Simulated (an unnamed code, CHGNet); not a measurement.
For chalcopyrite AgGaS₂, the machine-learned potential CHGNet 0.3.0 (trained on PBE and PBE+U data) gives:

```
Item                   Value
------------------  --------
lattice constant a   5.784 Å
c axis length       10.543 Å
```

Question: What does HSE06 in the unnamed code (PAW) give for the same quantities?

Answer: 
- lattice constant a: 5.771 Å (decreases by 0.2 %)
- lattice parameter c: 10.461 Å (shrinks by 0.8 %)

Changes are worked out from the printed values.

Unless a cell is named, each level is at its own relaxed cell (CHGNet 0.3.0 22.04, HSE06 21.77 Å³/atom).

The unnamed code's density-functional and Hartree–Fock values are scalar-relativistic unless marked +SOC, with PAW data made under PBE.

The unnamed code is a first-principles code.
